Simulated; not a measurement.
Reaction (substitution at a C–C bond): `CCC(C)(C)O` + H–F → `CC(C)(O)F` + `CC`

Program: an electronic-structure code. Geometries: PBE0-D4/def2-TZVP. ΔE: electronic, gas phase. CCSD(T)/CBS is the MP2 limit (def2-TZVPP, def2-QZVPP) plus CCSD(T) − MP2 in def2-TZVPP, frozen cores. This one scheme is used for every species. Functionals use def2-TZVPP. B3LYP here is the variant with VWN-RPA as its local correlation; programs differ in this. Each species was taken in one conformer, which may not be the lowest.

Task: Is it downhill or uphill in electronic energy at CCSD(T)/CBS, and by how much? (Best estimate.)

Result: The calculation gave: Nearly level: ΔE = -0.3 kJ/mol.

Task: What do these levels give: PBE0-D4, ωB97X-V, ωB97M-V, B2PLYP, r2SCAN, PBE0, B3LYP, MP2/def2-TZVPP, SCS-MP2/def2-TZVPP, CCSD(T)/def2-TZVPP, HF/def2-QZVPP, CCSD/CBS(def2)? (Estimate.)

Result: Computed: PBE0-D4 -13.9, ωB97X-V -19.8, ωB97M-V -16.4, B2PLYP -22.2, r2SCAN -26.9, PBE0 -23.1, B3LYP -36.3, MP2/def2-TZVPP 6.3, SCS-MP2/def2-TZVPP -4.4, CCSD(T)/def2-TZVPP -4.6, HF/def2-QZVPP -42.5, CCSD/CBS(def2) -4.0 kJ/mol.

Largest T1 diagnostic among the species: 0.011.

The D4 term adds +16.1 kJ/mol with B3LYP and +9.2 kJ/mol with PBE0; it sums over pairs of atoms, weighted by their polarisabilities, and B3LYP, whose exchange is more repulsive, gets the larger term. From PBE to PBE0 (25 % exact exchange), in def2-TZVPP and without D4, ΔE moves by +4.6 kJ/mol.

Wall-clock times of runs on species here (2 to 18 atoms): PBE0-D4/def2-TZVPP single point (4 runs), 0.15 to 2.7 s each on 2 to 4 threads, plus one NVIDIA H100 GPU for one of the runs; CCSD(T)/def2-QZVPP single point (2 runs), 0.75 s to 4.8 min each on 2 threads. They ran on AMD EPYC 7R13 or Arm Neoverse V1 (where recorded). Some hosts and some GPUs were shared with other jobs. The program was a development build.
